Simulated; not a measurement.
Reactions of C$_{2}$H$_{4}$FNO (`NC=C(O)F`).

Isolated molecules relaxed with PBE0-D4/def2-TZVP; ΔE leaves out vibrations. CBS: MP2 limit from def2 TZ/QZ plus the TZ coupled-cluster correction, frozen cores. This one scheme is used for every species, atoms too. Double bonds are as drawn, so ΔE can hold a change between cis and trans. No spin–orbit coupling; open shells (•) take unrestricted orbitals. Spin–orbit coupling would lower the free atoms: a little for C, F, O. One conformer a species, not always the lowest.

Question: Order these by ΔE at CCSD(T)/CBS, lowest first. (An estimate is asked.)
A. `N/C=C(\O)F` → `FC1NCO1`
B. `N/C=C(\O)F` + H–F → `NC=C(F)F` + H₂O
C. `N/C=C(\O)F` → `N/C(F)=C\O`
D. `N/C=C(\O)F` → `C/N=C(/O)F`
E. `N/C=C(\O)F` → 2 C• + F• + 4 H• + N• + O•
F. `N/C=C(\O)F` → `O=CNCF`
G. `N/C=C(\O)F` → `N=C(F)CO`
H. `N/C=C(\O)F` + H₂S → `N/C=C(/F)S` + H₂O

Answer: F (-85.8 kJ/mol), D (-52.8 kJ/mol), G (-35.0 kJ/mol), H (-22.5 kJ/mol), C (-4.8 kJ/mol), B (+17.1 kJ/mol), A (+34.2 kJ/mol), E (+3542.4 kJ/mol).

Largest T1 diagnostic: 0.014, for `O=CNCF`.

Wall times of runs on species here (2 to 9 atoms): PBE0-D4/def2-TZVP relaxation (11 runs), 0.6 to 81 s each; PBE0-D4/def2-TZVP vibrational analysis (11 runs), 0.8 s to 4 min each. They ran on 2 to 4 threads of various AMD EPYC, Arm Neoverse and Intel Xeon processors (where recorded). Some hosts were shared with other jobs. The program was a development build.
